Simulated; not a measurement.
hcp Zn was calculated with HSE06 (PAW).

An unreconstructed slab of the (11-20) face, held at its r²SCAN geometry (HSE06 forces of up to about 0.3 eV/Å remain), has 16 atoms, two equal faces of 22.225 Å² each and an energy of -53100.1788 eV. A bulk cell of 4 atoms with the same orientation and in-plane k mesh has -13275.7464 eV. Energies are extrapolated to zero smearing.

Run with plane-wave cutoff 500 eV, 6×6×1 k mesh (along the axes of the cell as run), Fermi–Dirac smearing 0.1 eV, scalar-relativistic PAW data made under PBE.

Worked out: γ = (E_slab − N E_bulk per atom)/2A = [-53100.1788 − 16 × (-13275.7464/4)]/(2 × 22.225) = 0.0631 eV/Å². With 16.022 J/m² per eV/Å² this is 1.01 J/m², or 1.40 eV per surface cell and face.

Note: exact exchange on metals is sensitive to the k mesh and can open a false gap; the run warned that its exchange threshold was loose for the stress.
